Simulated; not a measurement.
## Abstraction of H: AlHF2 + CCl2F → AlF2 + CHCl2F

Species: AlHF2 `[F][AlH][F]`, singlet; CCl2F (dichlorofluoromethyl radical) `F[C](Cl)Cl`, doublet; AlF2 `[F][Al][F]`, doublet; CHCl2F (dichlorofluoromethane) `FC(Cl)Cl`, singlet. A radical takes H: the energy is the difference in strength between the Al–H bond broken and the C–H bond made.

Shapes, held fixed at every level: PBE0-D4/def2-TZVP. Programs: an electronic-structure code. The zero-point and thermal change to 298 K, harmonic and unscaled (PBE0-D4/def2-TZVP), is +13.5 kJ/mol.

```csv
level,kind,ΔH(298 K) (kJ/mol),less CCSD(T)/CBS estimate,core time (sum over the molecules)
PBE-D4/def2-TZVPP,GGA,-48.5,+0.1,12 s
r2SCAN-D4/def2-TZVPP,meta-GGA,-39.7,+8.9,25 s
B3LYP-D4/def2-TZVPP,global hybrid,-40.5,+8.1,17 s
PBE0-D4/def2-TZVPP,global hybrid,-47.8,+0.8,14 s
CCSD/def2-SVP,coupled cluster or CI,-35.0,+13.6,–
CCSD(T)/def2-TZVPP,coupled cluster or CI,-47.2,+1.4,97 s
CCSD(T)/CBS estimate,coupled cluster or CI,-48.6,0.0,3.3 min
```

The highest level, CCSD(T)/CBS estimate, gives ΔH(298 K) = -48.6 kJ/mol; the levels span -48.6 to -35.0. The column of differences is taken from that level and isn't an error. No measured value is set beside it here. Open shells run unrestricted. The CBS estimate extrapolates MP2 from def2-TZVPP and def2-QZVPP and adds CCSD(T) − MP2 in the triple-zeta set, cores frozen. Core time is wall time times threads, on shared x86 and Arm servers, and rough.

Timing: 28 of the runs behind this (inputs of 3 to 5 atoms) needed 0.65 to 36 s of wall time each (median 2.3 s), on 2 threads (processor not recorded). Of these: CCSD(T)/def2-SVP single point (4 runs), 0.65 to 1.9 s each; PBE0-D4/def2-TZVP vibrational analysis (4 runs), 5.5 to 36 s each. Each time covers all that its run computed. The program was a development build.
